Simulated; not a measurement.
Input file:

```yaml
crystal:
  periodic: [false, false, false]
  atoms:
    - {symbol: Sc, position_ang: [0.000000, 0.000000, 0.000000]}
    - {symbol: B, position_ang: [0.000000, 0.000000, 4.251069]}
basis:
  gaussian: {orbitals: def2-SVP}
correlation: {active_space: {ras: {orbitals: [13, 0, 32], electrons: 26, max_holes: 2, max_particles: 2}, fixed_orbitals: true}}
scf: {lower_state_search: off}
```

```sh
$ dft run in.yaml --threads 1 --pin off --events-out ev --progress --plain --max-ram 2393MiB
```

(1) How does this run end?

Answers

(1) Converged. The input was made wrong on purpose (coordinates in the wrong unit), so the run isn't a sound calculation of what was asked.
```
these checks for a lower state are left out or cut short: stability, starts, cluster_reference, orbital_swaps, neighbouring_geometries, increment
492 factors; integrals over basis functions are off by at most 1.6e-4 eV
mean field evaluation 1: about -21330.9670 eV, gradient 1.3e1 eV
mean field evaluation 2: about -21330.9748 eV, gradient 1.3e1 eV
mean field evaluation 4: about -21333.5368 eV, gradient 2.8e0 eV
mean field evaluation 8: about -21333.8678 eV, gradient 5.1e-1 eV
mean field evaluation 16: about -21333.8806 eV, gradient 6.1e-5 eV
mean field -21333.88063960 eV, -784.0056528817 hartree, gradient 2.0e-6 eV, S^2 0.000000; 0 other end points of the search recorded, 0 dependent functions left out
reference -21333.88063960 eV, -784.0056528817 hartree; 13, 13 occupied and 32, 32 virtual orbitals, 492 factors
state -21341.39004580 eV, -784.2816184695 hartree
Total energy: -21341.39004580 eV, -784.2816184695 hartree
Checks for a lower state left out: stability, starts, cluster_reference, orbital_swaps, neighbouring_geometries, increment
```

Timing: the run behind this (2 atoms in its input) took 14 s (wall time) on one thread of AMD EPYC 7R43. The host was shared, and the program was a development build.
